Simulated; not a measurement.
# SiO⁻, doublet in aug-cc-pVTZ: errors against UCCSDT(Q)

Geometry: a PBE0/def2-TZVPD stationary point for this spin.

```yaml
atoms:
  - { symbol: Si, position_ang: [0.0000, 0.0000, 0.0000] }
  - { symbol: O, position_ang: [0.0000, 0.0000, 1.5607] }
```

Basis aug-cc-pVTZ. Correlated methods freeze the noble-gas cores, which leaves 11 electrons in 90 orbitals. Prefix R: restricted or restricted open-shell reference; prefix U: unrestricted. Active spaces: valence = (11e, 8o) chosen from the atoms' valence shells.

Full CI isn't at hand for all of this; UCCSDT(Q) serves as the reference, and is uncertain by about the last step of the cluster series. The frozen core follows each run's orbitals, which can shift R against U totals by a few meV.

* UHF ⟨S²⟩: 0.770
* T1 diagnostic (RCCSD): 0.0284
* largest doubles amplitude (RCCSD): 0.057
* T1 diagnostic (UCCSD): 0.0263

```csv
level,E − E(RHF) (eV)
UHF,-0.0954
RMP2,-9.7066
UMP2,-9.6702
RCCSD,-9.7478
UCCSD,-9.7528
RCCSD(T),-10.2806
UCCSD(T),-10.2791
```

Problem. Estimate how far UCCSDT(Q) in aug-cc-pVTZ lies from RCCSD(T). The table doesn't fix it; the size of (T) and the diagnostics are the guide.

Solution. UCCSDT(Q) in aug-cc-pVTZ lies 1.22 kcal/mol below RCCSD(T), which is 10 % of the (T) step (-12.29 kcal/mol). The diagnostics are small and the rest is a small part of (T), but (T) is large here. The miss exceeds 1 kcal/mol.

The other levels:

```json
{"level": "BCCD(T)", "E − E(UCCSDT(Q)) (kcal/mol)": "1.09", "share of correlation (%)": "99.54", "wall time": "4.2 s (H100)"}
{"level": "RCCSDT", "E − E(UCCSDT(Q)) (kcal/mol)": "1.01", "share of correlation (%)": "99.58", "wall time": "–"}
{"level": "UCCSDT", "E − E(UCCSDT(Q)) (kcal/mol)": "0.99", "share of correlation (%)": "99.58", "wall time": "–"}
{"level": "RCCSDT(Q)", "E − E(UCCSDT(Q)) (kcal/mol)": "0.30", "share of correlation (%)": "99.87", "wall time": "20 s (H100)"}
{"level": "CASSCF (valence space)", "E − E(UCCSDT(Q)) (kcal/mol)": "193.84", "share of correlation (%)": "18.66", "wall time": "–"}
{"level": "NEVPT2 (valence space)", "E − E(UCCSDT(Q)) (kcal/mol)": "38.69", "share of correlation (%)": "83.76", "wall time": "2.2 s (H100)"}
{"level": "MRCISD (valence space)", "E − E(UCCSDT(Q)) (kcal/mol)": "21.82", "share of correlation (%)": "90.84", "wall time": "–"}
{"level": "MRCISD+Q (valence space)", "E − E(UCCSDT(Q)) (kcal/mol)": "5.07", "share of correlation (%)": "97.87", "wall time": "2.7 s (H100)"}
```

The correlation energy at UCCSDT(Q), counted from RHF, is -10.333 eV. That run took 17 s on 2 threads of AMD EPYC 7R13 with a shared H100 80 GB, shared host.

Times hold each run's SCF and search for its determinant on a shared host, so for small cases they say little of a method's own cost.

Natural occupations of CASSCF (valence space) about the gap: 1.998 1.989 1.975 1.948 1.010 0.054 0.027; effectively unpaired electrons, Σ n²(2−n)², 1.03.
